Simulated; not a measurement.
The input, for the program:

```yaml
crystal:
  periodic: [false, false, false]
  atoms:
    - {symbol: C, position_ang: [0.000000, -0.004528, 0.061078]}
    - {symbol: H, position_ang: [0.000000, 0.746478, -0.982850]}
    - {symbol: H, position_ang: [0.000000, -0.004528, 1.143990]}
    - {symbol: H, position_ang: [0.000000, -0.687987, -0.888957]}
basis:
  gaussian: {orbitals: "6-31++G**", point_charges: [{charge: -0.50, position_ang: [4.772, -0.131, -0.288]}]}
total_charge: 1
magnetization: {spin_polarized: false, initial_magnetization: 2}
hamiltonian: {xc: hf}
nroots: 3
output: {forces: true, orbitals: {seedname: orbitals}}
```

```sh
$ dft run in.yaml --threads 1 --pin off --events-out ev --progress --plain --max-ram 2393MiB
```

Task: One thing in this input was set wrong on purpose, beside settings that are merely unusual. What is the gravest fault, and what does the program do?

Result: Unknown input key. How the run ends: refused.
```
Error: YAML parse error: error: line 13 column 1: unknown field `nroots`, expected one of crystal, accuracy, basis, kpoints, hamiltonian, magnetization, projection, total_charge, correlation, batch, efield, external_charges, scf, relax, neb, saddle, md, ramp, phonons, dielectric, real_time, elastic, magnetic_configurations, gw, evaluate, workflow, output, checkpoint, execution
  --> <input>:13:1
   |
11 | magnetization: {spin_polarized: false, initial_magnetization: 2}
12 | hamiltonian: {xc: hf}
13 | nroots: 3
   | ^ unknown field `nroots`, expected one of crystal, accuracy, basis, kpoints, hamiltonian, magnetization, projection, total_charge, correlation, batch, efield, external_charges, scf, relax, neb, saddle, md, ramp, phonons, dielectric, real_time, elastic, magnetic_configurations, gw, evaluate, workflow, output, checkpoint, execution
14 | output: {forces: true, orbitals: {seedname: orbitals}}
   |
```

Cost: the run behind this (4 atoms in its input) lasted 0.03 s of wall time on one thread of Arm Neoverse V1. The host was shared, and the program was a development build.
